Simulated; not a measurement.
Input (B3LYP/def2-TZVPD):

Input:
```yaml
crystal:
  periodic: [false, false, false]
  atoms:
    - {symbol: C, position_ang: [0.01909113, 0.15267994, -1.32752912]}
    - {symbol: Cl, position_ang: [-0.01118660, 0.00667210, 0.64763898]}
    - {symbol: H, position_ang: [0.90111306, -0.49482969, -1.50763755]}
    - {symbol: H, position_ang: [-0.82548774, -0.53467571, -1.53705043]}
basis:
  gaussian:
    orbitals: def2-TZVPD
hamiltonian:
  xc: {name: B3LYP}
total_charge: -1
output: {forces: true}
```

Output:

```
Functional definition: B3LYP
integrals: 0.02 GiB planned
572 factors; their error is unknown
mean field: 0.24 GiB planned
mean field evaluation 1: about -13588.7529 eV, gradient 3.8e1 eV
mean field evaluation 2: about -13578.6710 eV, gradient 6.6e1 eV
mean field evaluation 4: about -13592.3961 eV, gradient 5.0e0 eV
mean field evaluation 8: about -13592.4544 eV, gradient 2.4e-2 eV
mean field evaluation 16: about -13592.4682 eV, gradient 1.5e-5 eV
mean field -13592.46816188 eV, -499.5139916433 hartree, gradient 1.5e-5 eV, S^2 0.000000; 0 other end points of the search recorded, 0 dependent functions left out
the calculation of the forces begins
reference -13592.46837543 eV, -499.5139994910 hartree; 13, 13 occupied and 88, 88 virtual orbitals, 572 factors
Total energy: -13592.46837543 eV, -499.5139994910 hartree
Atom 0 at     0.019091     0.152680    -1.327529 Å, force     0.002995    -0.156620     0.036344 eV/Å
Atom 1 at    -0.011187     0.006672     0.647639 Å, force    -0.000672     0.026191     0.003964 eV/Å
Atom 2 at     0.901113    -0.494830    -1.507638 Å, force    -0.031784     0.064508    -0.020675 eV/Å
Atom 3 at    -0.825488    -0.534676    -1.537050 Å, force     0.029461     0.065922    -0.019632 eV/Å
Dipole moment:     0.000653    -0.341069     0.423727 e Å
```
